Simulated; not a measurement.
# How the lattice parameter a of 4H SiC moves with the method

No measured value is used here.

```
level (code)           value (Å)
---------------------  ---------
LDA                   …
PBE               3.094
PBEsol            3.078
PBE-D3(BJ)        3.072
r²SCAN            3.078
r²SCAN+rVV10          …
PBE0              3.072
```

Q: What belongs in the gaps?

A: 
- LDA, value (Å): 3.058
- r²SCAN+rVV10, value (Å): 3.075

Cutoffs and k meshes differ between the levels. The program's density-functional and Hartree–Fock values are scalar-relativistic unless marked +SOC, with PAW data made under PBE.
